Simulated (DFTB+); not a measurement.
**C2H2O2 (glyoxal) at DFTB2**

What is the energy difference between two shapes of C2H2O2 (glyoxal) at DFTB2? 

The calculation is run with DFTB+ 25.1.

9 further runs of the same task are left out: 9 set aside as unsound or not needed.

## Step 1: The system as given

The species is C2H2O2 (6 atoms), meant as a singlet with charge 0. As SMILES, `O=CC=O`. Geometry: optimised at DFTB2. This is one conformer, not always the lowest.

Bond lengths: O1–C2 1.196 Å, C2–C3 1.527 Å, C3–O4 1.196 Å, C2–H5 1.149 Å, C3–H6 1.149 Å. Angles: O1–C2–C3 122.4°, C2–C3–O4 122.5°, O1–C2–H5 122.1°, C3–C2–H5 115.5°, C2–C3–H6 115.5°, O4–C3–H6 122.1°.

## Step 2: The harmonic vibrations at DFTB2

geo.gen

```
6 C
O C H
   1  1      1.147860     -0.287416     -1.262590
   2  2      0.526972      0.327053     -0.445040
   3  2     -0.527009     -0.327196      0.445216
   4  1     -1.145930      0.286358      1.264930
   5  3      0.685732      1.452786     -0.277808
   6  3     -0.687454     -1.452356      0.275743
```

dftb_in.hsd

```
# DFTB2 harmonic vibrations
Geometry = GenFormat {
  <<< "geo.gen"
}

Driver = SecondDerivatives {
  Delta = 0.001
}

Hamiltonian = DFTB {
  SCC = Yes
  SlaterKosterFiles = Type2FileNames {
    Prefix = "slakos/"
    Separator = ""
    Suffix = ".spl"
    LowerCaseTypeName = Yes
  }
  MaxAngularMomentum {
    O = "p"
    C = "p"
    H = "s"
  }
  SCCTolerance = 1e-09
  Filling = Fermi {
    Temperature [K] = 300
  }
}

Options {
  WriteResultsTag = Yes
}

InputVersion = 25.1
```

Launch:

```console
$ dftb+ > run.log && modes > modes.log
```

What it wrote:

```text
|  DFTB+ development version (commit: a23bfb2)

Reading input file 'dftb_in.hsd'
Parser version: 14

--------------------------------------------------------------------------------
Reading SK-files:
./slakos/oo.spl
./slakos/oc.spl
./slakos/oh.spl
./slakos/cc.spl
./slakos/ch.spl
./slakos/hh.spl
Done.

Processed input in HSD format written to 'dftb_pin.hsd'

Starting initialization...
--------------------------------------------------------------------------------
OpenMP threads:              1
Chosen random seed:          1457237641
Current stacksize:           unlimited
Mode:                        2nd derivatives calculation
Mode:                        Calculated for atoms:
           1           2           3           4           5           6
Self consistent charges:     Yes
SCC-tolerance:                 0.100000E-08
Max. scc iterations:                    100
Shell resolved Hubbard:      No
Spin polarisation:           No
Nr. of up electrons:            11.000000
Nr. of down electrons:          11.000000
Periodic boundaries:         No
Electronic solver:           Relatively robust
Mixer:                       Broyden mixer
Mixing parameter:                  0.200000
Nr. of chrg. vec. in memory:            100
Max. SCC-cycles:                        100
Electronic temperature:              0.950045E-03 H      0.258520E-01 eV
Initial charges:             Set automatically (system chrg:   0.000E+00)
Included shells:             O:  s, p
                             C:  s, p
                             H:  s
Extra options:
                             Mulliken analysis
Force type                   original

--------------------------------------------------------------------------------

***  Geometry step: 0

 iSCC Total electronic   Diff electronic      SCC error
    1   -0.11085334E+02    0.00000000E+00    0.58512391E+00
    2   -0.11119557E+02   -0.11085334E+02    0.33639228E+00
    3   -0.11136966E+02   -0.34223169E-01    0.21048472E-01
[... 7 lines of this table left out ...]
   11   -0.11136993E+02    0.00000000E+00    0.14876989E-11

Total Energy:                      -10.7862554396 H         -293.5089 eV
Extrapolated to 0K:                -10.7862554396 H         -293.5089 eV
Total Mermin free energy:          -10.7862554396 H         -293.5089 eV
Force related energy:              -10.7862554396 H         -293.5089 eV

--------------------------------------------------------------------------------

***  Geometry step: 1

 iSCC Total electronic   Diff electronic      SCC error
    1   -0.11136518E+02    0.00000000E+00    0.34125379E-03
    2   -0.11136518E+02    0.47495717E-03    0.16367244E-03
    3   -0.11136518E+02   -0.13099516E-07    0.11032390E-03
[... 4 lines of this table left out ...]
    8   -0.11136518E+02   -0.35527137E-14    0.24984459E-11

Total Energy:                      -10.7862554382 H         -293.5089 eV
Extrapolated to 0K:                -10.7862554382 H         -293.5089 eV
Total Mermin free energy:          -10.7862554382 H         -293.5089 eV
Force related energy:              -10.7862554382 H         -293.5089 eV

--------------------------------------------------------------------------------

***  Geometry step: 2

 iSCC Total electronic   Diff electronic      SCC error
    1   -0.11136521E+02    0.00000000E+00    0.90790175E-04
    2   -0.11136521E+02   -0.24361357E-05    0.65077915E-04
    3   -0.11136521E+02   -0.39626080E-09    0.12710730E-04
[... 4 lines of this table left out ...]
    8   -0.11136521E+02    0.00000000E+00    0.22470914E-12

Total Energy:                      -10.7862554242 H         -293.5089 eV
Extrapolated to 0K:                -10.7862554242 H         -293.5089 eV
Total Mermin free energy:          -10.7862554242 H         -293.5089 eV
Force related energy:              -10.7862554242 H         -293.5089 eV

--------------------------------------------------------------------------------

***  Geometry step: 3

 iSCC Total electronic   Diff electronic      SCC error
    1   -0.11136991E+02    0.00000000E+00    0.38023080E-03
    2   -0.11136991E+02   -0.47002153E-03    0.25632319E-03
    3   -0.11136991E+02   -0.13777761E-07    0.12157607E-03
[... 4 lines of this table left out ...]
    8   -0.11136991E+02    0.17763568E-14    0.23003821E-11

Total Energy:                      -10.7862554379 H         -293.5089 eV
Extrapolated to 0K:                -10.7862554379 H         -293.5089 eV
Total Mermin free energy:          -10.7862554379 H         -293.5089 eV
Force related energy:              -10.7862554379 H         -293.5089 eV

--------------------------------------------------------------------------------

***  Geometry step: 4

 iSCC Total electronic   Diff electronic      SCC error
    1   -0.11136443E+02    0.00000000E+00    0.42115036E-03
    2   -0.11136443E+02    0.54763792E-03    0.23046115E-03
    3   -0.11136443E+02   -0.17625283E-07    0.13508607E-03
[... 4 lines of this table left out ...]
    8   -0.11136443E+02    0.00000000E+00    0.40794035E-11

Total Energy:                      -10.7862553671 H         -293.5089 eV
Extrapolated to 0K:                -10.7862553671 H         -293.5089 eV
Total Mermin free energy:          -10.7862553671 H         -293.5089 eV
Force related energy:              -10.7862553671 H         -293.5089 eV

--------------------------------------------------------------------------------

***  Geometry step: 5

 iSCC Total electronic   Diff electronic      SCC error
[... 8 lines left out ...]
Total Mermin free energy:          -10.7862553504 H         -293.5089 eV
[... 6 lines left out ...]
 iSCC Total electronic   Diff electronic      SCC error
[... 8 lines left out ...]
Total Mermin free energy:          -10.7862553635 H         -293.5089 eV
[... 6 lines left out ...]
 iSCC Total electronic   Diff electronic      SCC error
[... 8 lines left out ...]
Total Mermin free energy:          -10.7862553684 H         -293.5089 eV
[... 6 lines left out ...]
 iSCC Total electronic   Diff electronic      SCC error
[... 8 lines left out ...]
Total Mermin free energy:          -10.7862552936 H         -293.5089 eV
[... 6 lines left out ...]
 iSCC Total electronic   Diff electronic      SCC error
[... 8 lines left out ...]
Total Mermin free energy:          -10.7862552873 H         -293.5089 eV
[... 6 lines left out ...]
 iSCC Total electronic   Diff electronic      SCC error
[... 8 lines left out ...]
Total Mermin free energy:          -10.7862553165 H         -293.5089 eV
[... 6 lines left out ...]
 iSCC Total electronic   Diff electronic      SCC error
[... 8 lines left out ...]
Total Mermin free energy:          -10.7862553134 H         -293.5089 eV
[... 6 lines left out ...]
 iSCC Total electronic   Diff electronic      SCC error
[... 8 lines left out ...]
Total Mermin free energy:          -10.7862553646 H         -293.5089 eV
[... 6 lines left out ...]
 iSCC Total electronic   Diff electronic      SCC error
[... 8 lines left out ...]
Total Mermin free energy:          -10.7862553683 H         -293.5089 eV
[... 6 lines left out ...]
 iSCC Total electronic   Diff electronic      SCC error
[... 8 lines left out ...]
Total Mermin free energy:          -10.7862552935 H         -293.5089 eV
[... 6 lines left out ...]
 iSCC Total electronic   Diff electronic      SCC error
[... 8 lines left out ...]
Total Mermin free energy:          -10.7862552881 H         -293.5089 eV
[... 6 lines left out ...]
 iSCC Total electronic   Diff electronic      SCC error
[... 8 lines left out ...]
Total Mermin free energy:          -10.7862553149 H         -293.5089 eV
[... 6 lines left out ...]
 iSCC Total electronic   Diff electronic      SCC error
[... 8 lines left out ...]
Total Mermin free energy:          -10.7862553133 H         -293.5089 eV
[... 6 lines left out ...]
 iSCC Total electronic   Diff electronic      SCC error
[... 8 lines left out ...]
Total Mermin free energy:          -10.7862554402 H         -293.5089 eV
[... 6 lines left out ...]
 iSCC Total electronic   Diff electronic      SCC error
[... 8 lines left out ...]
Total Mermin free energy:          -10.7862554391 H         -293.5089 eV
[... 6 lines left out ...]
 iSCC Total electronic   Diff electronic      SCC error
[... 8 lines left out ...]
Total Mermin free energy:          -10.7862554254 H         -293.5089 eV
[... 6 lines left out ...]
 iSCC Total electronic   Diff electronic      SCC error
[... 8 lines left out ...]
Total Mermin free energy:          -10.7862554375 H         -293.5089 eV
[... 6 lines left out ...]
 iSCC Total electronic   Diff electronic      SCC error
[... 8 lines left out ...]
Total Mermin free energy:          -10.7862553664 H         -293.5089 eV
[... 6 lines left out ...]
 iSCC Total electronic   Diff electronic      SCC error
[... 8 lines left out ...]
Total Mermin free energy:          -10.7862553490 H         -293.5089 eV
[... 6 lines left out ...]
 iSCC Total electronic   Diff electronic      SCC error
[... 8 lines left out ...]
Total Mermin free energy:          -10.7862555550 H         -293.5089 eV
[... 6 lines left out ...]
 iSCC Total electronic   Diff electronic      SCC error
[... 8 lines left out ...]
Total Mermin free energy:          -10.7862555525 H         -293.5089 eV
[... 6 lines left out ...]
 iSCC Total electronic   Diff electronic      SCC error
[... 6 lines left out ...]
Total Energy:                      -10.7862554702 H         -293.5089 eV
Extrapolated to 0K:                -10.7862554702 H         -293.5089 eV
Total Mermin free energy:          -10.7862554702 H         -293.5089 eV
Force related energy:              -10.7862554702 H         -293.5089 eV

--------------------------------------------------------------------------------

***  Geometry step: 27

 iSCC Total electronic   Diff electronic      SCC error
    1   -0.11136696E+02    0.00000000E+00    0.42599707E-03
    2   -0.11136696E+02    0.11878481E-03    0.29743697E-03
    3   -0.11136696E+02   -0.89867704E-08    0.84686219E-04
[... 4 lines of this table left out ...]
    8   -0.11136696E+02    0.53290705E-14    0.51691984E-12

Total Energy:                      -10.7862554635 H         -293.5089 eV
Extrapolated to 0K:                -10.7862554635 H         -293.5089 eV
Total Mermin free energy:          -10.7862554635 H         -293.5089 eV
Force related energy:              -10.7862554635 H         -293.5089 eV

--------------------------------------------------------------------------------

***  Geometry step: 28

 iSCC Total electronic   Diff electronic      SCC error
    1   -0.11136765E+02    0.00000000E+00    0.24728413E-03
    2   -0.11136765E+02   -0.68136336E-04    0.17196771E-03
    3   -0.11136765E+02   -0.39511043E-08    0.58631701E-04
[... 4 lines of this table left out ...]
    8   -0.11136765E+02   -0.17763568E-14    0.47251092E-12

Total Energy:                      -10.7862555437 H         -293.5089 eV
Extrapolated to 0K:                -10.7862555437 H         -293.5089 eV
Total Mermin free energy:          -10.7862555437 H         -293.5089 eV
Force related energy:              -10.7862555437 H         -293.5089 eV

--------------------------------------------------------------------------------

***  Geometry step: 29

 iSCC Total electronic   Diff electronic      SCC error
    1   -0.11136747E+02    0.00000000E+00    0.12313203E-03
    2   -0.11136747E+02    0.17625659E-04    0.60954742E-04
    3   -0.11136747E+02   -0.13379591E-08    0.34715817E-04
[... 4 lines of this table left out ...]
    8   -0.11136747E+02    0.00000000E+00    0.42010839E-12

Total Energy:                      -10.7862555627 H         -293.5089 eV
Extrapolated to 0K:                -10.7862555627 H         -293.5089 eV
Total Mermin free energy:          -10.7862555627 H         -293.5089 eV
Force related energy:              -10.7862555627 H         -293.5089 eV

--------------------------------------------------------------------------------

***  Geometry step: 30

 iSCC Total electronic   Diff electronic      SCC error
    1   -0.11136747E+02    0.00000000E+00    0.59396164E-04
    2   -0.11136747E+02   -0.35019228E-06    0.33335539E-04
    3   -0.11136747E+02   -0.31690206E-09    0.11927477E-04
[... 4 lines of this table left out ...]
    8   -0.11136747E+02    0.35527137E-14    0.16964208E-12

Total Energy:                      -10.7862555555 H         -293.5089 eV
Extrapolated to 0K:                -10.7862555555 H         -293.5089 eV
Total Mermin free energy:          -10.7862555555 H         -293.5089 eV
Force related energy:              -10.7862555555 H         -293.5089 eV

--------------------------------------------------------------------------------

***  Geometry step: 31

 iSCC Total electronic   Diff electronic      SCC error
    1   -0.11136764E+02    0.00000000E+00    0.84613438E-04
    2   -0.11136764E+02   -0.16922227E-04    0.57665819E-04
    3   -0.11136764E+02   -0.47091220E-09    0.87803945E-05
[... 4 lines of this table left out ...]
    8   -0.11136764E+02    0.00000000E+00    0.20872193E-12

Total Energy:                      -10.7862555520 H         -293.5089 eV
Extrapolated to 0K:                -10.7862555520 H         -293.5089 eV
Total Mermin free energy:          -10.7862555520 H         -293.5089 eV
Force related energy:              -10.7862555520 H         -293.5089 eV

--------------------------------------------------------------------------------

***  Geometry step: 32

 iSCC Total electronic   Diff electronic      SCC error
    1   -0.11136697E+02    0.00000000E+00    0.24064023E-03
    2   -0.11136697E+02    0.67758155E-04    0.16873433E-03
    3   -0.11136697E+02   -0.23160656E-08    0.38088015E-04
[... 4 lines of this table left out ...]
    8   -0.11136697E+02    0.00000000E+00    0.13411494E-12

Total Energy:                      -10.7862554706 H         -293.5089 eV
Extrapolated to 0K:                -10.7862554706 H         -293.5089 eV
Total Mermin free energy:          -10.7862554706 H         -293.5089 eV
Force related energy:              -10.7862554706 H         -293.5089 eV

--------------------------------------------------------------------------------

***  Geometry step: 33

 iSCC Total electronic   Diff electronic      SCC error
    1   -0.11136815E+02    0.00000000E+00    0.42543137E-03
    2   -0.11136815E+02   -0.11868102E-03    0.29716759E-03
    3   -0.11136815E+02   -0.89532914E-08    0.84771810E-04
[... 4 lines of this table left out ...]
    8   -0.11136815E+02   -0.17763568E-14    0.57820415E-12

Total Energy:                      -10.7862554632 H         -293.5089 eV
Extrapolated to 0K:                -10.7862554632 H         -293.5089 eV
Total Mermin free energy:          -10.7862554632 H         -293.5089 eV
Force related energy:              -10.7862554632 H         -293.5089 eV

--------------------------------------------------------------------------------

***  Geometry step: 34

 iSCC Total electronic   Diff electronic      SCC error
    1   -0.11136747E+02    0.00000000E+00    0.24757946E-03
    2   -0.11136747E+02    0.68357790E-04    0.17215801E-03
    3   -0.11136747E+02   -0.39603432E-08    0.58693356E-04
[... 4 lines of this table left out ...]
    8   -0.11136747E+02    0.00000000E+00    0.54267701E-12

Total Energy:                      -10.7862555432 H         -293.5089 eV
Extrapolated to 0K:                -10.7862555432 H         -293.5089 eV
Total Mermin free energy:          -10.7862555432 H         -293.5089 eV
Force related energy:              -10.7862555432 H         -293.5089 eV

--------------------------------------------------------------------------------

***  Geometry step: 35

 iSCC Total electronic   Diff electronic      SCC error
    1   -0.11136765E+02    0.00000000E+00    0.12355319E-03
    2   -0.11136765E+02   -0.17896861E-04    0.61149834E-04
    3   -0.11136765E+02   -0.13482442E-08    0.34893515E-04
[... 4 lines of this table left out ...]
    8   -0.11136765E+02    0.00000000E+00    0.19984014E-12

Total Energy:                      -10.7862555630 H         -293.5089 eV
Extrapolated to 0K:                -10.7862555630 H         -293.5089 eV
Total Mermin free energy:          -10.7862555630 H         -293.5089 eV
Force related energy:              -10.7862555630 H         -293.5089 eV

Second derivatives completed
Hessian matrix written to hessian.out
Born charges matrix written to born.out

--------------------------------------------------------------------------------
--------------------------------------------------------------------------------
SCC                                    +       0.10 ( 92.4%)       0.38 ( 97.2%)
--------------------------------------------------------------------------------
Missing                                +       0.01 (  7.6%)       0.01 (  2.8%)
Total                                  =       0.11 (100.0%)       0.39 (100.0%)
--------------------------------------------------------------------------------
```

It wrote modes.log:

```text
|  DFTB+ (MODES 0.03)

Interpreting input file 'modes_in.hsd'
--------------------------------------------------------------------------------
--------------------------------------------------------------------------------

Starting main program

 Vibrational modes
      freq.
Mode  cm-1
    1   -0.00
    2   -0.00
    3   -0.00
    4   -0.00
    5    0.00
    6    0.00
    7  114.31
    8  356.42
    9  577.24
   10  653.01
   11  935.13
   12 1008.77
   13 1334.97
   14 1378.82
   15 1798.36
   16 1823.68
   17 2483.44
   18 2498.60
```

It took 0.44 s on 1 thread of Intel Xeon Platinum 8488C (Sapphire Rapids), shared host.

(Part 1 of 2 ends here.)
